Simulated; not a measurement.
One change: `C#CCCCl` becomes `C#CCCC`.

PBE0-D4/def2-TZVP geometries, multiplicity 1. Each molecule was computed in one conformer, which needn't be the lowest.

```tsv
property	`C#CCCCl`
HOMO–LUMO gap (PBE0/def2-TZVPP) / eV	8.32
HOMO energy (B3LYP/def2-TZVPP) / eV	-7.83
HOMO energy (ωB97M-V/def2-TZVPP) / eV	-10.34
HOMO–LUMO gap (PBE/def2-TZVPP) / eV	6.05
LUMO energy (B3LYP/def2-TZVPP) / eV	0.00
size of the dipole moment (ωB97M-V/def2-TZVPP) / D	1.33
```

What does the change do to each property? (Estimate.)

The program gave:
```
                                          property  `C#CCCC`  shift
              HOMO–LUMO gap (PBE0/def2-TZVPP) / eV      8.64   0.32
               HOMO energy (B3LYP/def2-TZVPP) / eV     -7.41   0.42
             HOMO energy (ωB97M-V/def2-TZVPP) / eV     -9.93   0.41
               HOMO–LUMO gap (PBE/def2-TZVPP) / eV      6.51   0.46
               LUMO energy (B3LYP/def2-TZVPP) / eV      0.68   0.68
size of the dipole moment (ωB97M-V/def2-TZVPP) / D      0.86  -0.47
```

With PBE0 the HOMO rises by 0.42 eV and the LUMO rises by 0.73 eV, so the gap widens by about 0.31 eV. PBE moves the HOMO by 0.40 eV and ωB97M-V by 0.41 eV. Dipoles are sizes alone; their direction can turn.

B3LYP here is the variant with VWN-RPA as its local correlation; programs differ in this.

Positive LUMOs are unbound, so they and the gaps depend on the basis.

Wall-clock times of runs on species here (10 to 13 atoms): PBE0-D4/def2-TZVPP single point (2 runs), 2.5 to 2.7 s each; B97M-V/def2-TZVPP single point, 9 s; wB97M-V/def2-TZVPP single point (2 runs), 10 to 11 s each; PBE0-D4/def2-TZVP relaxation (2 runs), 19 to 20 s each; PBE0-D4/def2-TZVP vibrational analysis, 2.6 min. They ran on 4 threads of Arm Neoverse V1. The hosts were shared, and the program was a development build.
